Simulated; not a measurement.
Input for the program: R-CAM-B3LYP/def2-TZVPPD on C2H2 (SMILES C#C) with ghost functions. Files ending in .json are basis or fitting sets from the Basis Set Exchange.

Input:
```yaml
crystal:
  periodic: [false, false, false]
  atoms:
    - {symbol: C, position_ang: [0.53634921, 0.04168888, -0.21938464]}
    - {symbol: C, position_ang: [0.05303610, 0.00578378, 0.87660521]}
    - {symbol: H, position_ang: [0.96403451, 0.07326800, -1.19150030]}
    - {symbol: H, position_ang: [-0.37419022, -0.02476966, 1.85746947]}
basis:
  gaussian:
    orbitals: def2-TZVPPD.json
    ghost_atoms:
      - {symbol: C, position_ang: [-0.47449560, 1.37139666, 4.35976629]}
      - {symbol: O, position_ang: [-0.75177258, 0.04871951, 3.94407773]}
      - {symbol: C, position_ang: [0.10617014, -0.90125267, 4.54460215]}
      - {symbol: H, position_ang: [0.54919856, 1.66521898, 4.09663056]}
      - {symbol: H, position_ang: [-0.60414572, 1.48006353, 5.44331335]}
      - {symbol: H, position_ang: [-1.17693377, 2.02691656, 3.84799567]}
      - {symbol: H, position_ang: [1.15547940, -0.70743449, 4.28981490]}
      - {symbol: H, position_ang: [-0.17820182, -1.88133170, 4.16563383]}
      - {symbol: H, position_ang: [0.00191995, -0.89289953, 5.63627442]}
hamiltonian:
  xc: {name: CAM-B3LYP}
scf: {lower_state_search: off}
```

It printed:

```
WARN dft: RAYON_NUM_THREADS=1 ignored (pool sized by the plan → 1); use --threads N
Functional definition: CAM-B3LYP
these checks for a lower state are left out or cut short: stability, starts, cluster_reference, orbital_swaps, neighbouring_geometries, increment
integrals: 0.30 GiB planned
1272 factors; their error is unknown
integrals: 0.34 GiB planned
481 factors; integrals over basis functions are off by at most 3.7e-5 eV
mean field: 1.74 GiB planned
mean field evaluation 1: about -2100.7607 eV, gradient 3.7e1 eV
mean field evaluation 2: about -2102.0115 eV, gradient 2.8e1 eV
mean field evaluation 4: about -2103.8467 eV, gradient 3.7e-1 eV
mean field evaluation 8: about -2103.8437 eV, gradient 4.0e-1 eV
mean field -2103.84389624 eV, -77.3148371501 hartree, gradient 7.5e-6 eV, S^2 0.000000; 0 other end points of the search recorded, 0 dependent functions left out
reference -2103.84399439 eV, -77.3148407571 hartree; 7, 7 occupied and 317, 317 virtual orbitals, 1272 factors
Total energy: -2103.84399439 eV, -77.3148407571 hartree
Checks for a lower state left out: stability, starts, cluster_reference, orbital_swaps, neighbouring_geometries, increment
```

The calculation finished and met its thresholds.

Cost: around 9 core-seconds (rough).
